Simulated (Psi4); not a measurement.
# A workflow on CH2NP (SMILES NC#P), part 2 of 2

Psi4 1.11. Earlier steps stand in the parts before.

### Step 4. The doublet cation: a geometry optimisation at UBLYP/STO-3G (density fitting) (run 3)

Input file calc.in:

```
memory 1600 MB

molecule {
  1 2
  N     -0.186774     0.535123    -0.486818
  C      0.412916    -0.497996     0.281689
  P      1.192648    -1.613975     1.018308
  H     -1.122570     0.223248    -0.895765
  H     -0.398114     1.393458     0.112191
  symmetry c1
}

set basis STO-3G
set reference uks

E = opt("blyp")
```

Run with:

```console
$ psi4 -i calc.in -o calc.out -n 1
```

calc.out:

```text
Psi4 1.11 release

gradient() will perform analytic gradient computation.

   => Loading Basis Set <=

    Name: STO-3G
    Role: ORBITAL
    Keyword: BASIS

         ---------------------------------------------------------
                                   SCF
                              UKS Reference
                        1 Threads,   1525 MiB Core
         ---------------------------------------------------------

  ==> Geometry <==

    Molecular point group: c1
    Full point group: C1

    Geometry (in Angstrom), charge = 1, multiplicity = 2:

       Center              X                  Y                   Z               Mass
    ------------   -----------------  -----------------  -----------------  -----------------
         N           -0.826648605580     1.329192022976    -0.949833639474    14.003074004430
         C           -0.226958605580     0.296073022976    -0.181326639474    12.000000000000
         P            0.552773394420    -0.819905977024     0.555292360526    30.973761998420
         H           -1.762444605580     1.017317022976    -1.358780639474     1.007825032230
         H           -1.037988605580     2.187527022976    -0.350824639474     1.007825032230

  Running in c1 symmetry.

  Rotational constants: A =      8.92151  B =      0.16952  C =      0.16776 [cm^-1]
  Rotational constants: A = 267460.28186  B =   5082.03177  C =   5029.26168 [MHz]
  Nuclear repulsion =   79.991833489144042

  Charge       = 1
  Multiplicity = 2
  Electrons    = 29
  Nalpha       = 15
  Nbeta        = 14

  ==> Algorithm <==

  SCF Algorithm Type is DF.
  DIIS enabled.
  MOM disabled.
  Fractional occupation disabled.
  Guess Type is SAD.
  Energy threshold   = 1.00e-08
  Density threshold  = 1.00e-08
  Integral threshold = 1.00e-12

  ==> Primary Basis <==

  Basis Set: STO-3G
    Blend: STO-3G
    Number of shells: 13
    Number of basis functions: 21
    Number of Cartesian functions: 21
    Spherical Harmonics?: true
    Max angular momentum: 1

  ==> DFT Potential <==

   => LibXC <=

    Version 7.1.2

   => Composite Functional: BLYP <=

    BLYP GGA Exchange-Correlation Functional

    Deriv               =              1
    GGA                 =           TRUE
    Meta                =          FALSE

    Exchange Hybrid     =          FALSE
    MP2 Hybrid          =          FALSE

   => Exchange Functionals <=

    1.0000     XC_GGA_X_B88

   => Correlation Functionals <=

    1.0000     XC_GGA_C_LYP

   => LibXC Density Thresholds  <==

    XC_GGA_C_LYP:  1.00E-14
    XC_GGA_X_B88:  1.00E-15

   => Molecular Quadrature <=

    Radial Scheme          =       TREUTLER
    Pruning Scheme         =           NONE
    Nuclear Scheme         =       TREUTLER

    Blocking Scheme        =         OCTREE
    BS radius alpha        =              1
    Pruning alpha          =              1
    Radial Points          =             75
    Spherical Points       =            302
    Total Points           =         105550
    Total Blocks           =            844
    Max Points             =            256
    Max Functions          =             20
    Weights Tolerance      =       1.00E-15

   => Loading Basis Set <=

    Name: (STO-3G AUX)
    Role: JKFIT
    Keyword: DF_BASIS_SCF

  ==> Integral Setup <==

  DFHelper Memory: AOs need 0.002 GiB; user supplied 1.067 GiB.
  SCF_SUBTYPE=INCORE selected. In-core MEM_DF algorithm will be used.
  Using in-core AOs.

  ==> MemDFJK: Density-Fitted J/K Matrices <==

    J tasked:                   Yes
    K tasked:                    No
    wK tasked:                   No
    Memory [MiB]:              1092
    Algorithm:                 Core
    Schwarz Cutoff:           1E-12
    Mask sparsity (%):       2.2676
    Fitting Condition:        1E-10

   => Auxiliary Basis Set <=

  Basis Set: (STO-3G AUX)
    Blend: DEF2-UNIVERSAL-JKFIT
    Number of shells: 100
    Number of basis functions: 316
    Number of Cartesian functions: 377
    Spherical Harmonics?: true
    Max angular momentum: 4

  Cached 100.0% of DFT collocation blocks in 0.051 [GiB].

  Minimum eigenvalue in the overlap matrix is 2.2330164546E-01.
  Reciprocal condition number of the overlap matrix is 1.0623659830E-01.
    Using symmetric orthogonalization.

  ==> Pre-Iterations <==

  SCF Guess: Superposition of Atomic Densities via on-the-fly atomic UHF (no occupation information).

   -------------------------
    Irrep   Nso     Nmo
   -------------------------
     A         21      21
   -------------------------
    Total      21      21
   -------------------------

  ==> Iterations <==

                           Total Energy        Delta E     RMS |[F,P]|

[... 8 lines left out ...]
   @DF-UKS iter   8:  -429.97321408602420   -8.85047e-07   9.19803e-06 DIIS
[... 62 lines left out ...]
    One-Electron Energy =                -744.4240632421578994
[... 293 lines left out ...]
                           Total Energy        Delta E     RMS |[F,P]|
[... 23 lines left out ...]
   @Spin Contamination Metric:   5.797279204E-03
[... 47 lines left out ...]
 Dipole Y            :         -3.1160311            3.8839099            0.7678788
[... 198 lines left out ...]
   @DF-UKS iter   6:  -429.99371625246494   -1.41883e-06   1.08576e-05 DIIS
[... 32 lines left out ...]
    Nuclear Repulsion Energy =             79.6340847049169724
[... 210 lines left out ...]
   @DF-UKS iter   2:  -429.98968918392251    4.46069e-03   3.80459e-03 DIIS/ADIIS
[... 22 lines left out ...]
   @S   Observed:                5.000000000E-01
[... 137 lines left out ...]
	Measures of convergence in internal coordinates in au.
[... 108 lines left out ...]
  Energy and wave function converged.
[... 55 lines left out ...]
 Dipole X            :          2.4186538           -3.0847882           -0.6661344
[... 198 lines left out ...]
   @DF-UKS iter   5:  -429.99466697654975   -1.40063e-06   8.56895e-06 DIIS
[... 32 lines left out ...]
    Nuclear Repulsion Energy =             79.5208321576789388
[... 201 lines left out ...]
    Weights Tolerance      =       1.00E-15
[... 42 lines left out ...]
   @S^2 Observed:                7.566924788E-01
[... 89 lines left out ...]
    Weights Tolerance      =       1.00E-15
[... 156 lines left out ...]
   @DF-UKS iter   8:  -429.99467385232106   -5.22959e-12   2.63937e-08 DIIS
[... 32 lines left out ...]
    VV10 Nonlocal Energy =                  0.0000000000000000
[... 221 lines left out ...]
   @DF-UKS iter   3:  -429.99461542950957   -2.81136e-06   2.23464e-04 DIIS/ADIIS
[... 32 lines left out ...]
    Nuclear Repulsion Energy =             79.4557804825444407
[... 204 lines left out ...]
                           Total Energy        Delta E     RMS |[F,P]|
[... 23 lines left out ...]
   @S^2 Observed:                7.566554799E-01
[... 89 lines left out ...]
    Weights Tolerance      =       1.00E-15
[... 156 lines left out ...]
   @DF-UKS iter   8:  -429.99471508917583   -5.22391e-11   8.11177e-08 DIIS
[... 32 lines left out ...]
    DFT Exchange-Correlation Energy =     -35.7999388419733435
[... 205 lines left out ...]
   @DF-UKS iter   2:  -429.99471432511331    2.18733e-06   9.14084e-05 DIIS
[... 29 lines left out ...]
  @DF-UKS Final Energy:  -429.99471679065903
[... 86 lines left out ...]
   @DF-UKS iter   2:  -429.99471954108344    3.28328e-07   3.21453e-05 DIIS
[... 32 lines left out ...]
    One-Electron Energy =                -743.6611736279279512
[... 205 lines left out ...]
   @DF-UKS iter   0:  -429.99477069484095   -4.29995e+02   9.11072e-06
[... 29 lines left out ...]
  @DF-UKS Final Energy:  -429.99472005282479
[... 135 lines left out ...]
	  Convergence Criteria     1.00e-06 *    3.00e-04 *             o    1.20e-03 *             o
[... 96 lines left out ...]
    Final Occupation by Irrep:
[... 140 lines left out ...]
	   Step    Total Energy     Delta E     Max Force     RMS Force      Max Disp      RMS Disp
[... 96 lines left out ...]
   @S   Observed:                5.000000000E-01
[... 137 lines left out ...]
	Measures of convergence in internal coordinates in au.
[... 100 lines left out ...]
   @S   Expected:                5.000000000E-01
[... 136 lines left out ...]
	                                 ==> Convergence Check <==
[... 101 lines left out ...]
   @S^2 Observed:                7.566711472E-01
[... 89 lines left out ...]
    Weights Tolerance      =       1.00E-15
[... 148 lines left out ...]
   @S^2 Expected:                7.500000000E-01
[... 47 lines left out ...]
 Dipole Z            :          1.8283717           -2.3380864           -0.5097147
[... 198 lines left out ...]
  Energy and wave function converged.
[... 55 lines left out ...]
 Dipole X            :          2.4092531           -3.0817879           -0.6725348
[... 182 lines left out ...]
   @DF-UKS iter   6:  -429.99472034782622   -2.27374e-13   4.15713e-09 DIIS
[... 62 lines left out ...]
    Total Energy =                       -429.9947203478262168
[... 10 lines left out ...]
Computation Completed

Properties will be evaluated at   0.000000,   0.000000,   0.000000 [a0]

Properties computed using the SCF density matrix

 Multipole Moments:

 ------------------------------------------------------------------------------------
     Multipole            Electronic (a.u.)      Nuclear  (a.u.)        Total (a.u.)
 ------------------------------------------------------------------------------------

 L = 1.  Multiply by 2.5417464519 to convert [e a0] to [Debye]
 Dipole X            :          2.4092371           -3.0817732           -0.6725360
 Dipole Y            :         -3.0666687            3.9208444            0.8541756
 Dipole Z            :          1.8283202           -2.3380375           -0.5097173
 Magnitude           :                                                    1.2007216

 ------------------------------------------------------------------------------------

	total time  =          1 seconds =       0.02 minutes

         ------------------------------------------------------------
                                   SCF GRAD
         ------------------------------------------------------------

  ==> Geometry <==

    Molecular point group: c1
    Full point group: C1

    Geometry (in Angstrom), charge = 1, multiplicity = 2:

       Center              X                  Y                   Z               Mass
    ------------   -----------------  -----------------  -----------------  -----------------
         N           -1.009090345902     1.284505037066    -0.765956678681    14.003074004430
         C           -0.258970863255     0.331086204687    -0.196836680136    12.000000000000
         P            0.643065358799    -0.819048807685     0.488181337623    30.973761998420
         H           -1.712739740964     1.071452735388    -1.541760714627     1.007825032230
         H           -0.946587163282     2.311048369430    -0.475478668393     1.007825032230

  Nuclear repulsion =   79.488064762059366

   => Molecular Quadrature <=

    Radial Scheme          =       TREUTLER
    Pruning Scheme         =           NONE
    Nuclear Scheme         =       TREUTLER

    Blocking Scheme        =         OCTREE
    BS radius alpha        =              1
    Pruning alpha          =              1
    Radial Points          =             75
    Spherical Points       =            302
    Total Points           =         105492
    Total Blocks           =            850
    Max Points             =            256
    Max Functions          =             20
    Weights Tolerance      =       1.00E-15

  -Total Gradient:
     Atom            X                  Y                   Z
    ------   -----------------  -----------------  -----------------
       1       -0.000137677802     0.000302806764    -0.000109677135
       2        0.001085849955    -0.001286502519     0.000808399031
       3       -0.000812327575     0.000976534103    -0.000603871403
       4        0.000116791166     0.000316715353     0.000212980564
       5       -0.000235901164    -0.000331780692    -0.000295004514

	total time  =          1 seconds =       0.02 minutes

    			-----------------------------------------

    			 OPTKING 3.0: for geometry optimizations

    			        with contributions from

    			-----------------------------------------

	                            ===> Fragment 1 <==

	 Z (Atomic Numbers)          Masses                          Geom
	       7.000000            14.003074         -1.90690439  2.42736273 -1.44744835
	       6.000000            12.000000         -0.48938401  0.62566225 -0.37196742
	      15.000000            30.973762          1.21521741 -1.54777793  0.92252903
	       1.000000             1.007825         -3.23660903  2.02475223 -2.91350550
	       1.000000             1.007825         -1.78879049  4.36724848 -0.89852446

	 - Coordinate -           - BOHR/RAD -       - ANG/DEG -
	 R(1,2)           =         2.532222           1.339994
	 R(1,4)           =         2.019785           1.068824
	 R(1,5)           =         2.019511           1.068679
[... 5 lines of this table left out ...]
	 l(1,2,3)         =         3.141593         180.000000

	        --- Internal Coordinate Step in ANG or DEG, aJ/ANG or AJ/DEG ---
	-------------------------------------------------------------------------------
	           Coordinate      Previous         Force          Change          New
	           ----------      --------        ------          ------        ------
	               R(1,2)       1.33999       -0.00369       -0.00001       1.33999
	               R(1,4)       1.06882        0.00240       -0.00001       1.06882
	               R(1,5)       1.06868        0.00337       -0.00000       1.06868
[... 5 lines of this table left out ...]
	             l(1,2,3)     180.00000        0.00000        0.00298     180.00298
	-------------------------------------------------------------------------------

	                                 ==> Convergence Check <==

	Measures of convergence in internal coordinates in au.

	Criteria marked as inactive (o), active & met (*), and active & unmet ( ).

	----------------------------------------------------------------------------------------------
	   Step    Total Energy     Delta E     Max Force     RMS Force      Max Disp      RMS Disp
	----------------------------------------------------------------------------------------------
	  Convergence Criteria     1.00e-06 *    3.00e-04 *             o    1.20e-03 *             o
	----------------------------------------------------------------------------------------------
	    47    -429.99472035   -4.39e-08 *    3.12e-02      1.78e-02 o    5.19e-05 *    2.58e-05 o  ~
	----------------------------------------------------------------------------------------------

Next Geometry in Ang
	Fragment 1 (Ang)

	    N  -1.0090842866   1.2845124728  -0.7659605576
	    C  -0.2589744729   0.3311148512  -0.1968125521
	    P   0.6430603536  -0.8190699117   0.4881617295
	    H  -1.7127278917   1.0714315409  -1.5417530696
	    H  -0.9465964570   2.3110545857  -0.4754869544

    Structure for next step:
    Molecular point group: c1
    Full point group: C1

    Geometry (in Angstrom), charge = 1, multiplicity = 2:

    N           -1.009082406339     1.284516217086    -0.765954238756
    C           -0.258972592650     0.331118595534    -0.196806233279
    P            0.643062233859    -0.819066167428     0.488168048335
    H           -1.712726011406     1.071435285207    -1.541746750785
    H           -0.946594576674     2.311058329950    -0.475480635612

PsiException: Could not converge geometry optimization in 50 iterations.

psi4.driver.p4util.exceptions.OptimizationConvergenceError: Could not converge geometry optimization in 50 iterations.

Printing out the relevant lines from the Psithon --> Python processed input file:
      symmetry c1
    """)
    core.IO.set_default_namespace("")
    core.set_global_option("BASIS", "STO-3G")
    core.set_global_option("REFERENCE", "uks")
--> E = opt("blyp")

!-------------------------------------------------------------!
!                                                             !
!  Could not converge geometry optimization in 50 iterations. !
!                                                             !
!-------------------------------------------------------------!

    Psi4 run time: 0:01:26.83

[set-up sections that repeat, and orbital energies of the middle runs, are left out above]
```

Run time: 88 s. Hardware: 1 thread of Intel Xeon Platinum 8488C (Sapphire Rapids), shared host; peak memory 0.29 GiB.

The iterations ended before the threshold was met.

### Step 5. Results

This closing draws on all 2 parts.

```
                                                 quantity                      value
              run 1, BLYP/STO-3G: total energy at the end              -430.19752 Eh
                        run 1, BLYP/STO-3G: dipole moment                     1.76 D
                          run 1, BLYP/STO-3G: HOMO energy                   -1.85 eV
                          run 1, BLYP/STO-3G: LUMO energy                    2.73 eV
                        run 1, BLYP/STO-3G: HOMO–LUMO gap                    4.58 eV
                      doublet cation, run 2: total energy              -429.97321 Eh
doublet cation, run 2: HOMO energy (highest over α and β)                  -11.41 eV
 doublet cation, run 2: LUMO energy (lowest over α and β)                  -10.31 eV
                              doublet cation, run 2: ⟨S²⟩                      0.753
                                    doublet cation, run 3  no result (not converged)
```

In words: The optimisation (run 1, BLYP/STO-3G) took 7 steps and changed the energy by -0.276 eV. 1 of the 3 runs did not end normally.
